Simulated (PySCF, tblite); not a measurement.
# C₃H₄O₂: changes of charge, part 2 of 3

tblite 0.8.0 and PySCF 2.14.0. Atoms count from 0. Earlier steps stand in the parts before.

## (9) Geometry optimisation with GFN2-xTB

This step treats C₃H₄O₂− (doublet), labelled `[CH2]/C=C(\[O-])O` (the label fixes atoms and charge, not where charge and spin sit).

The job: settings as JSON, then the geometry in Å.

```
{"job": {"kind": "relax", "xc": "GFN2-xTB", "basis": "xTB"}, "charge": -1, "multiplicity": 2}
C     -1.433200    -0.495300    -0.433000
C     -0.365700    -0.410700     0.310900
C      0.804600     0.431700    -0.054200
O      0.857300     1.118800    -1.082000
O      1.766900     0.397600     0.867200
H     -2.309400    -1.118000    -0.156100
H     -1.513300     0.094900    -1.364800
H     -0.244600    -0.970800     1.271500
H      2.487500     0.975600     0.539300
```

Output:

```text
step      E/eV     max force
  0    -454.71385    6.314
  1    -455.03634    4.201
  2    -455.23380    0.960
  3    -455.24775    0.616
  4    -455.25492    0.262
  5    -455.26145    0.189
  6    -455.26565    0.221
  7    -455.27041    0.204
  8    -455.27326    0.129
  9    -455.27490    0.117
 10    -455.27601    0.137
 11    -455.27708    0.117
 12    -455.27812    0.125
 13    -455.27911    0.097
 14    -455.28018    0.112
 15    -455.28138    0.120
 16    -455.28241    0.083
 17    -455.28303    0.066
 18    -455.28340    0.057
 19    -455.28372    0.051
 20    -455.28406    0.059
 21    -455.28435    0.047
 22    -455.28453    0.029
 23    -455.28461    0.026
 24    -455.28466    0.018
 25    -455.28468    0.011
 26    -455.28470    0.008
```

Step by step:

```
step  energy from step 0 (eV)  largest force (eV/Å)
   0                   0.0000                6.3137
   1                  -0.3225                4.2009
   2                  -0.5199                0.9605
   3                  -0.5339                0.6161
   4                  -0.5411                0.2618
   5                  -0.5476                0.1890
   6                  -0.5518                0.2209
   7                  -0.5566                0.2041
   8                  -0.5594                0.1290
   9                  -0.5611                0.1172
  10                  -0.5622                0.1370
  11                  -0.5632                0.1172
  12                  -0.5643                0.1249
  13                  -0.5653                0.0972
  14                  -0.5663                0.1122
  15                  -0.5675                0.1199
  16                  -0.5686                0.0829
  17                  -0.5692                0.0659
  18                  -0.5695                0.0568
  19                  -0.5699                0.0510
  20                  -0.5702                0.0593
  21                  -0.5705                0.0468
  22                  -0.5707                0.0292
  23                  -0.5708                0.0260
  24                  -0.5708                0.0181
  25                  -0.5708                0.0109
  26                  -0.5709                0.0083
```

Close pairs (by a distance rule), those that changed most:

```
 bond  before (Å)  after (Å)  change (Å)
C2–O4       1.333      1.442      +0.109
C1–C2       1.487      1.391      -0.096
C0–C1       1.304      1.387      +0.083
C1–H7       1.119      1.086      -0.033
C0–H6       1.106      1.075      -0.031
C0–H5       1.110      1.080      -0.030
C2–O3       1.237      1.256      +0.018
O4–H8       0.980      0.965      -0.016
```

The end geometry stands in the next job.

## (10) Harmonic vibrations with GFN2-xTB

The job: settings as JSON, then the geometry in Å.

```
{"job": {"kind": "ir", "xc": "GFN2-xTB", "basis": "xTB"}, "charge": -1, "multiplicity": 2}
C     -1.497522    -0.504961    -0.454690
C     -0.330174    -0.364235     0.281404
C      0.760739     0.429214    -0.059540
O      0.964248     1.171838    -1.051466
O      1.822769     0.368625     0.913455
H     -2.299013    -1.146460    -0.120338
H     -1.632774     0.021174    -1.382778
H     -0.234563    -0.912784     1.213433
H      2.496404     0.961341     0.559182
```

Output:

```text
mode    cm-1     km/mol
  1     200.0      0.02
  2     224.2      1.06
  3     382.9     62.07
  4     413.9      0.93
  5     448.0     12.52
  6     461.0     79.37
  7     568.9      3.69
  8     575.0     75.85
  9     814.2    108.52
 10     834.6      7.51
 11    1020.6    205.02
 12    1080.7    210.01
 13    1144.1     17.77
 14    1253.5     32.42
 15    1386.8     56.99
 16    1493.9    122.54
 17    1708.8    297.21
 18    2997.3    123.64
 19    3044.8    174.08
 20    3108.2    117.80
 21    3537.6      4.35
ZPE 159.695  H(298)-E 177.049  G(298)-E 83.853 kJ/mol  S 312.58 J/(mol K)
```

The strongest bands and the atoms that carry them (share of the mass-weighted mode):

| cm⁻¹ | km/mol | atoms |
| --- | --- | --- |
| 814 | 108.5 | O4 25 %, H5 15 %, C1 14 %, O3 14 % |
| 1021 | 205.0 | C2 28 %, H5 22 %, C0 16 %, H6 14 % |
| 1081 | 210.0 | H8 38 %, C1 17 %, H7 16 % |
| 1494 | 122.5 | C0 27 %, C1 21 %, H6 17 %, H5 15 % |
| 1709 | 297.2 | C2 58 %, C1 21 %, O3 16 % |
| 2997 | 123.6 | H7 88 % |
| 3045 | 174.1 | H5 87 % |
| 3108 | 117.8 | H6 91 % |

## (11) Optimising the geometry at PBE0-D3(BJ)/ma-def2-SVP

This step treats C₃H₄O₂− (doublet), labelled `[CH2]/C=C(\[O-])O` (the label fixes atoms and charge, not where charge and spin sit).

The job, as its differences from that of step 10:

```diff
@@ -1,2 +1,2 @@
-{"job": {"kind": "ir", "xc": "GFN2-xTB", "basis": "xTB"}, "charge": -1, "multiplicity": 2}
+{"job": {"xc": "PBE0", "basis": "ma-def2-SVP", "d3": "d3bj", "grid": 1, "kind": "geom"}, "charge": -1, "multiplicity": 2}
 C     -1.497522    -0.504961    -0.454690
```

Output:

```text
step   0  E = -266.68957566  max force = 0.025337
step   1  E = -266.69019829  max force = 0.005237
step   2  E = -266.69053371  max force = 0.005815
step   3  E = -266.69119757  max force = 0.002003
step   4  E = -266.69120439  max force = 0.002264
step   5  E = -266.69124302  max force = 0.000976
step   6  E = -266.69125105  max force = 0.000494
step   7  E = -266.69125502  max force = 0.000215
optimisation converged
```

Wall time 73 s (1 thread of Intel Xeon Platinum 8259CL at 2.50GHz, shared host); peak memory 0.45 GiB.

Relaxation path:

```csv
step,energy from step 0 (eV),largest force component (eV/Å)
0,0.0000,1.3029
1,-0.0169,0.2693
2,-0.0261,0.2990
3,-0.0441,0.1030
4,-0.0443,0.1164
5,-0.0454,0.0502
6,-0.0456,0.0254
7,-0.0457,0.0111
```

Close pairs (by a distance rule), those that changed most:

```
 bond  before (Å)  after (Å)  change (Å)
C2–O4       1.442      1.409      -0.033
C0–H6       1.075      1.093      +0.018
C0–C1       1.387      1.405      +0.018
C1–C2       1.391      1.408      +0.017
C0–H5       1.080      1.094      +0.014
C1–H7       1.086      1.096      +0.010
C2–O3       1.256      1.249      -0.006
O4–H8       0.965      0.965      +0.000
```

The final coordinates are the input of the step that follows.

```
                         at the end point                 value
  point group (found at 0.08 Å tolerance)                    Cs
rotational constants (GHz, main isotopes)  11.089, 4.005, 2.942
                                     ⟨S²⟩                 0.758
```

## (12) Harmonic vibrations (C3H4O2− (doublet), [CH2]/C=C(\[O-])O): PBE0-D3(BJ)/ma-def2-SVP

The job: settings as JSON, then the geometry in Å.

```
{"job": {"xc": "PBE0", "basis": "ma-def2-SVP", "d3": "d3bj", "grid": 2, "kind": "hessian"}, "charge": -1, "multiplicity": 2}
C     -1.446442    -0.651755    -0.432163
C     -0.316257    -0.351517     0.346594
C      0.752216     0.468272    -0.064104
O      0.923602     1.073618    -1.143553
O      1.770430     0.614711     0.898070
H     -2.240920    -1.297885    -0.047838
H     -1.551470    -0.247482    -1.442574
H     -0.232683    -0.771563     1.355050
H      2.390839     1.192562     0.437653
```

Output:

```text
coarse grid: 7912 points
cycle   1  E = -266.4604629829  dE =  6.276e-01  |g| = 6.432e-01  |ddm| = 2.723e+00
cycle   2  E = -266.0532520544  dE =  4.072e-01  |g| = 1.177e+00  |ddm| = 1.004e+01
cycle   3  E = -266.6193231340  dE = -5.661e-01  |g| = 2.279e-01  |ddm| = 9.423e+00
cycle   4  E = -266.6409447527  dE = -2.162e-02  |g| = 5.288e-02  |ddm| = 3.569e-01
cycle   5  E = -266.6420396975  dE = -1.095e-03  |g| = 1.365e-02  |ddm| = 1.168e-01
cycle   6  E = -266.6421257683  dE = -8.607e-05  |g| = 5.203e-03  |ddm| = 2.369e-02
cycle   7  E = -266.6421448300  dE = -1.906e-05  |g| = 1.773e-03  |ddm| = 1.243e-02
cycle   8  E = -266.6421489305  dE = -4.101e-06  |g| = 1.278e-03  |ddm| = 6.538e-03
final grid: 77528 points
cycle   9  E = -266.6912415397  dE = -8.940e-06  |g| = 7.066e-03  |ddm| = 5.366e-02
cycle  10  E = -266.6912049849  dE =  3.655e-05  |g| = 1.191e-02  |ddm| = 2.661e-02
cycle  11  E = -266.6912617679  dE = -5.678e-05  |g| = 1.387e-03  |ddm| = 1.934e-02
cycle  12  E = -266.6912626042  dE = -8.363e-07  |g| = 1.990e-04  |ddm| = 2.684e-03
cycle  13  E = -266.6912626283  dE = -2.409e-08  |g| = 1.279e-04  |ddm| = 6.265e-04
cycle  14  E = -266.6912626424  dE = -1.416e-08  |g| = 3.716e-05  |ddm| = 4.668e-04
cycle  15  E = -266.6912626448  dE = -2.359e-09  |g| = 2.161e-05  |ddm| = 2.561e-04
cycle  16  E = -266.6912626452  dE = -3.780e-10  |g| = 9.239e-06  |ddm| = 7.626e-05
cycle  17  E = -266.6912626452  dE = -6.276e-11  |g| = 1.671e-06  |ddm| = 3.996e-05
converged SCF energy = -266.6912626452

mode    cm-1
  1     218.1
  2     244.5
  3     383.3
  4     418.5
  5     474.0
  6     491.9
  7     609.6
  8     680.6
  9     793.9
 10     836.9
 11    1063.0
 12    1109.5
 13    1203.2
 14    1267.1
 15    1403.7
 16    1536.7
 17    1734.7
 18    3150.7
 19    3168.2
 20    3256.4
 21    3856.2
ZPE 166.882  H(298)-E 183.726  G(298)-E 91.492 kJ/mol  S 309.35 J/(mol K)
```

It took 7.2 min on 1 thread of Intel Xeon Platinum 8259CL at 2.50GHz, shared host; peak memory 1.8 GiB.

Zero-point energy 166.88 kJ/mol (xTB gave 159.69).

## (13) Single point (C3H4O2): wB97X-D3(BJ)/ma-def2-TZVP

Geometry: PBE0-D3(BJ)/ma-def2-SVP, that of another charge or spin state.

The job, as its differences from that of step 12:

```diff
@@ -1,2 +1,2 @@
-{"job": {"xc": "PBE0", "basis": "ma-def2-SVP", "d3": "d3bj", "grid": 2, "kind": "hessian"}, "charge": -1, "multiplicity": 2}
+{"job": {"kind": "sp", "xc": "wB97X", "basis": "ma-def2-TZVP", "d3": "d3bj", "grid": 2}, "charge": 0, "multiplicity": 1}
 C     -1.446442    -0.651755    -0.432163
```

Output:

```text
coarse grid: 7912 points
cycle   1  E = -267.1517781622  dE =  7.477e-01  |g| = 9.746e-01  |ddm| = 2.221e+00
cycle   2  E = -267.0358887687  dE =  1.159e-01  |g| = 1.339e+00  |ddm| = 1.509e+00
cycle   3  E = -267.3385756873  dE = -3.027e-01  |g| = 1.457e-01  |ddm| = 8.782e-01
cycle   4  E = -267.3416422916  dE = -3.067e-03  |g| = 7.302e-02  |ddm| = 1.245e-01
cycle   5  E = -267.3426169144  dE = -9.746e-04  |g| = 1.032e-02  |ddm| = 6.226e-02
cycle   6  E = -267.3426624726  dE = -4.556e-05  |g| = 4.242e-03  |ddm| = 2.083e-02
cycle   7  E = -267.3426699064  dE = -7.434e-06  |g| = 1.913e-03  |ddm| = 8.374e-03
final grid: 77528 points
cycle   8  E = -267.3380424362  dE = -3.612e-05  |g| = 6.104e-03  |ddm| = 3.857e-02
cycle   9  E = -267.3380401420  dE =  2.294e-06  |g| = 7.260e-03  |ddm| = 6.568e-03
cycle  10  E = -267.3380488976  dE = -8.756e-06  |g| = 6.582e-04  |ddm| = 3.874e-03
cycle  11  E = -267.3380489733  dE = -7.564e-08  |g| = 4.407e-04  |ddm| = 6.794e-04
cycle  12  E = -267.3380490158  dE = -4.248e-08  |g| = 8.124e-05  |ddm| = 5.435e-04
cycle  13  E = -267.3380490198  dE = -4.060e-09  |g| = 3.901e-05  |ddm| = 2.120e-04
converged SCF energy = -267.3380490198
```

Run time: 17 s. Hardware: 1 thread of Intel Xeon Platinum 8259CL at 2.50GHz, shared host; peak memory 0.65 GiB.

## (14) Single point (C₃H₄O₂− (doublet), [CH2]/C=C(\[O-])O): wB97X-D3(BJ)/ma-def2-TZVP

Geometry: PBE0-D3(BJ)/ma-def2-SVP.

The job, as its differences from that of step 13:

```diff
@@ -1,2 +1,2 @@
-{"job": {"kind": "sp", "xc": "wB97X", "basis": "ma-def2-TZVP", "d3": "d3bj", "grid": 2}, "charge": 0, "multiplicity": 1}
+{"job": {"kind": "sp", "xc": "wB97X", "basis": "ma-def2-TZVP", "d3": "d3bj", "grid": 2}, "charge": -1, "multiplicity": 2}
 C     -1.446442    -0.651755    -0.432163
```

Output:

```text
final grid: 77528 points
cycle   1  E = -267.3383023114  dE = -1.878e-02  |g| = 1.680e-01  |ddm| = 5.467e-01
cycle   2  E = -267.3448659496  dE = -6.564e-03  |g| = 1.277e-01  |ddm| = 3.903e-01
cycle   3  E = -267.3526762334  dE = -7.810e-03  |g| = 1.459e-02  |ddm| = 1.090e-01
cycle   4  E = -267.3528427446  dE = -1.665e-04  |g| = 6.922e-03  |ddm| = 3.868e-02
cycle   5  E = -267.3529997426  dE = -1.570e-04  |g| = 2.810e-03  |ddm| = 7.162e-02
cycle   6  E = -267.3530336225  dE = -3.388e-05  |g| = 1.597e-03  |ddm| = 3.015e-02
cycle   7  E = -267.3530409756  dE = -7.353e-06  |g| = 6.568e-04  |ddm| = 1.080e-02
cycle   8  E = -267.3530425069  dE = -1.531e-06  |g| = 2.715e-04  |ddm| = 3.742e-03
cycle   9  E = -267.3530426481  dE = -1.413e-07  |g| = 1.634e-04  |ddm| = 1.556e-03
cycle  10  E = -267.3530426948  dE = -4.665e-08  |g| = 7.231e-05  |ddm| = 1.194e-03
cycle  11  E = -267.3530427108  dE = -1.604e-08  |g| = 3.807e-05  |ddm| = 9.673e-04
cycle  12  E = -267.3530427135  dE = -2.720e-09  |g| = 1.972e-05  |ddm| = 2.344e-04
converged SCF energy = -267.3530427135
```

It took 35 s on 1 thread of Intel Xeon Platinum 8259CL at 2.50GHz, shared host; peak memory 0.76 GiB.

## (15) Single point (C₃H₄O₂): wB97X-D3(BJ)/ma-def2-TZVP in N,N-dimethylformamide

Geometry: PBE0-D3(BJ)/ma-def2-SVP.

The job: settings as JSON, then the geometry in Å.

```
{"job": {"kind": "sp", "xc": "wB97X", "basis": "ma-def2-TZVP", "d3": "d3bj", "grid": 2, "solvent": "N,N-dimethylformamide"}, "charge": 0, "multiplicity": 1}
C     -1.449447    -0.489220    -0.427689
C     -0.354986    -0.419378     0.333890
C      0.787148     0.439298    -0.057400
O      0.859841     1.104198    -1.061415
O      1.770116     0.401475     0.855814
H     -2.298399    -1.116286    -0.147304
H     -1.513761     0.089074    -1.353835
H     -0.256021    -0.979851     1.266430
H      2.478499     0.982454     0.540532
```

Output:

```text
final grid: 77528 points
cycle   1  E = -267.3646133094  dE = -9.496e-04  |g| = 2.727e-02  |ddm| = 2.416e-01
cycle   2  E = -267.3646568156  dE = -4.351e-05  |g| = 2.931e-02  |ddm| = 7.430e-02
cycle   3  E = -267.3647989922  dE = -1.422e-04  |g| = 4.582e-03  |ddm| = 1.830e-02
cycle   4  E = -267.3648076753  dE = -8.683e-06  |g| = 1.963e-03  |ddm| = 1.628e-02
cycle   5  E = -267.3648091415  dE = -1.466e-06  |g| = 6.063e-04  |ddm| = 5.586e-03
cycle   6  E = -267.3648093022  dE = -1.606e-07  |g| = 2.161e-04  |ddm| = 9.666e-04
cycle   7  E = -267.3648093317  dE = -2.950e-08  |g| = 9.091e-05  |ddm| = 6.098e-04
cycle   8  E = -267.3648093358  dE = -4.133e-09  |g| = 2.457e-05  |ddm| = 2.540e-04
converged SCF energy = -267.3648093358
```

Run time: 17 s. Hardware: 1 thread of Intel Xeon Platinum 8259CL at 2.50GHz, shared host; peak memory 0.74 GiB.

## (16) Single point (C3H4O2− (doublet), [CH2]/C=C(\[O-])O): wB97X-D3(BJ)/ma-def2-TZVP in N,N-dimethylformamide

Geometry: PBE0-D3(BJ)/ma-def2-SVP.

The job: settings as JSON, then the geometry in Å.

```
{"job": {"kind": "sp", "xc": "wB97X", "basis": "ma-def2-TZVP", "d3": "d3bj", "grid": 2, "solvent": "N,N-dimethylformamide"}, "charge": -1, "multiplicity": 2}
C     -1.446442    -0.651755    -0.432163
C     -0.316257    -0.351517     0.346594
C      0.752216     0.468272    -0.064104
O      0.923602     1.073618    -1.143553
O      1.770430     0.614711     0.898070
H     -2.240920    -1.297885    -0.047838
H     -1.551470    -0.247482    -1.442574
H     -0.232683    -0.771563     1.355050
H      2.390839     1.192562     0.437653
```

Output:

```text
final grid: 77528 points
cycle   1  E = -267.4473483376  dE = -2.487e-03  |g| = 2.382e-02  |ddm| = 4.858e-01
cycle   2  E = -267.4476417769  dE = -2.934e-04  |g| = 1.862e-02  |ddm| = 1.891e-01
cycle   3  E = -267.4477854332  dE = -1.437e-04  |g| = 5.899e-03  |ddm| = 3.489e-02
cycle   4  E = -267.4478161883  dE = -3.076e-05  |g| = 2.622e-03  |ddm| = 3.746e-02
cycle   5  E = -267.4478300870  dE = -1.390e-05  |g| = 1.031e-03  |ddm| = 2.698e-02
cycle   6  E = -267.4478340860  dE = -3.999e-06  |g| = 5.712e-04  |ddm| = 5.919e-03
cycle   7  E = -267.4478355235  dE = -1.438e-06  |g| = 2.338e-04  |ddm| = 4.496e-03
cycle   8  E = -267.4478356575  dE = -1.340e-07  |g| = 9.568e-05  |ddm| = 9.760e-04
cycle   9  E = -267.4478356781  dE = -2.062e-08  |g| = 3.402e-05  |ddm| = 6.287e-04
cycle  10  E = -267.4478356799  dE = -1.766e-09  |g| = 2.577e-05  |ddm| = 1.683e-04
converged SCF energy = -267.4478356799
```

Run time: 30 s. Hardware: 1 thread of Intel Xeon Platinum 8259CL at 2.50GHz, shared host; peak memory 0.74 GiB.

(Part 2 of 3 ends here.)
